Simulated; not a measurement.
`CN(C)CF` → 3 C• + F• + 8 H• + N•  (atomization)

Isolated molecules relaxed with PBE0-D4/def2-TZVP; ΔE leaves out vibrations. CBS: MP2 limit from def2 TZ/QZ plus the TZ coupled-cluster correction, frozen cores. This one scheme is used for every species, atoms too. For atomizations the MP2-based limit and the directly extrapolated one differ by several kJ/mol either way, and by 10 to 25 for some Ge, Se and Sn compounds, so smaller differences from it don't rank the levels. DFT in def2-TZVPP. HSE06 is defined as in plane-wave codes. No spin–orbit coupling; open shells (•) take unrestricted orbitals. Spin–orbit coupling would lower the free atoms: a little for C, F. Each species was taken in one conformer, which may not be the lowest.

`CN(C)CF`:

Cartesian coordinates in Å:
```
C -1.346 0.077 0.361
N 0.013 0.395 -0.015
C 0.356 -0.045 -1.349
C 0.977 0.139 0.962
F 1.154 -1.237 1.237
H -1.557 0.483 1.353
H -2.037 0.538 -0.348
H -1.545 -1.004 0.382
H 1.372 0.273 -1.591
H -0.324 0.416 -2.070
H 0.298 -1.136 -1.470
H 1.954 0.504 0.637
H 0.685 0.595 1.911
```

(1) What is ΔE at CCSD(T)/CBS? (Best estimate.)

(2) What do these levels give: r2SCAN0-D4, HSE06-D4, CAM-B3LYP-D4, B2PLYP, PBE-QIDH, BLYP, r2SCAN, BHLYP, CCSD/def2-SVP, HF/def2-TZVPP, HF/def2-QZVPP, HF/CBS(def2)? (Estimate.)

(3) What do rigid-rotor, harmonic-oscillator terms from PBE0-D4/def2-TZVP frequencies (298.15 K, 1 bar) make of the CCSD(T)/CBS value? (Best estimate.)

Largest T1 diagnostic among the species: 0.011.

Answers

(1) The program gave: +4919.7 kJ/mol.

(2) The calculation gave: r2SCAN0-D4 4852.9, HSE06-D4 4951.8, CAM-B3LYP-D4 4963.5, B2PLYP 4880.0, PBE-QIDH 4894.3, BLYP 4886.2, r2SCAN 4917.3, BHLYP 4763.7, CCSD/def2-SVP 4650.7, HF/def2-TZVPP 3556.9, HF/def2-QZVPP 3562.7, HF/CBS(def2) 3563.6 kJ/mol.

(3) The calculation gave: ΔZPE = -298.7 kJ/mol, ΔH = +4682.9 kJ/mol, ΔS = 1386 J/(mol·K), ΔG = +4269.7 kJ/mol. Open shells count their whole term as degenerate.

Leaving LDA and LC-ωPBE aside and taking each functional with its dispersion term where it has one, the values, not all of them listed here, spread over 257.0 kJ/mol, from BHLYP-D4 to PBE-D4. LDA lies +649.2 kJ/mol from PBE without D4, its usual overbinding. The D4 term adds +33.7 kJ/mol with B3LYP and +17.7 kJ/mol with PBE0; it sums over pairs of atoms, weighted by their polarisabilities, and B3LYP, whose exchange is more repulsive, gets the larger term.

B3LYP here is the variant with VWN-RPA as its local correlation; programs differ in this.

Wall-clock times of runs on species here (13 atoms): LC-wPBE/def2-TZVPP single point, 2.1 s; PBE0-D4/def2-TZVPP single point, 2.2 s; CAM-B3LYP-D4/def2-TZVPP single point, 2.7 s; CCSD(T)/def2-SVP single point, 6 s; MP2/def2-QZVPP single point, 22 s; CCSD(T)/def2-TZVPP single point, 3 min. They ran on 4 threads of Arm Neoverse V2. The hosts were shared with other jobs. The program was a development build.
